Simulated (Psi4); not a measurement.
Pair of molecules, SMILES C=C with SMILES C#C (the first has 6 atoms); geometry from B3LYP-D3(BJ)/def2-TZVP, rigid monomers moved along the line of their centres of mass till C2···H9 is 3.87 Å.
(charge 0, multiplicity 1):
```xyz
10

C     -0.7172    -0.1881    -0.1177
C      0.6038    -0.0871    -0.1616
H     -1.3570     0.6850    -0.1639
H     -1.2126    -1.1480    -0.0357
H      1.2435    -0.9603    -0.1174
H      1.0992     0.8726    -0.2454
C      0.1005     0.2441     4.7241
C      0.1430     0.3429     5.9167
H      0.0628     0.1567     3.6630
H      0.1808     0.4303     6.9750
```

Method: SAPT0/jun-cc-pV(D+d)Z (Psi4).

**Question.** Which attractive term is largest, and how does the interaction split up?

**Answer.** electrostatics -0.55, exchange 0.09, induction -0.04, dispersion -0.21, total -0.71 kcal/mol; the largest attraction is electrostatics.
